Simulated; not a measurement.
Anti-La2O3-type Mg3Sb2 was calculated with BLYP (PAW).

Numerical settings: plane-wave cutoff 520 eV, 12×12×6 k mesh (along the axes of the cell as run), Fermi–Dirac smearing 0.01 eV, scalar-relativistic PAW data made under PBE.

Cell (relaxed at this level):

```xyz
5
Lattice="2.3228 -4.0232 0.0000 2.3228 4.0232 0.0000 0.0000 0.0000 7.4343" Properties=species:S:1:pos:R:3 pbc="T T T"
Mg     0.0000     0.0000     0.0000
Mg     2.3228     1.3411     4.7034
Mg     2.3228    -1.3411     2.7309
Sb     2.3228     1.3411     1.7234
Sb     2.3228    -1.3411     5.7109
```

Problem. Estimate the bulk modulus, band gap, smallest direct gap on the k points sampled and pressure derivative B′ of the bulk modulus that the calculation returns.

Solution. 
bulk modulus: 36.1 GPa
band gap: 0.16 eV
smallest direct gap on the k points sampled: 0.96 eV
pressure derivative B′ of the bulk modulus: 4.5

Note: the bulk modulus comes from volumes at which shape and atoms were relaxed.

Spin–orbit coupling is not included; it can close the smallest gap of 0.16 eV.

The computed numbers hold no vibrational or temperature effects.

The result took around 8 core-minutes (rough).
